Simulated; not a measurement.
# Ge–C–OH⁺, triplet in cc-pVDZ: errors against UCCSDT(Q)

Geometry: that of the Ge–C–OH, doublet, kept fixed.

```xyz
4

Ge    0.0000   -0.1604    2.0812
C     0.0000   -0.1673    0.3069
O     0.0000   -0.2714   -0.9792
H     0.0000    0.5992   -1.4089
```

Basis cc-pVDZ. Only valence electrons are correlated (noble-gas cores and the filled d shells of p-block atoms frozen), which leaves 14 electrons in 44 orbitals. Prefix R: restricted or restricted open-shell reference; prefix U: unrestricted. No spin–orbit coupling is included, and no scalar relativity.

Full CI isn't at hand for all of this; UCCSDT(Q) serves as the reference, and is uncertain by about the last step of the cluster series. The frozen core follows each run's orbitals, which can shift R against U totals by a few meV for light atoms and by up to 0.1 eV past Ca.

* UHF ⟨S²⟩: 2.022
* T1 diagnostic (RCCSD): 0.0291
* largest doubles amplitude (RCCSD): 0.077
* T1 diagnostic (UCCSD): 0.0279

| level | E − E(UHF) (eV) |
| --- | --- |
| UMP2 | -9.0551 |
| UCCSD | -9.8236 |
| UCCSD(T) | -10.1638 |

Task: Estimate how far UCCSDT(Q) in cc-pVDZ lies from UCCSD(T). The table doesn't fix it; the size of (T) and the diagnostics are the guide.

Result: UCCSDT(Q) in cc-pVDZ lies 6.8 kJ/mol below UCCSD(T), which is 21 % of the (T) step (-32.8 kJ/mol). The diagnostics are small and the rest is a small part of (T), but (T) is large here. The miss exceeds 1 kcal/mol.

The other levels:

| level | E − E(UCCSDT(Q)) (kJ/mol) | wall time |
| --- | --- | --- |
| UCCSDT | 3.2 | – |

Run but not shown, since their state, orbitals or frozen core can't be matched to the reference's or they repeat it: RHF, RMP2, RCCSD, RCCSD(T), BCCD(T), RCCSDT, RCCSDT(Q).
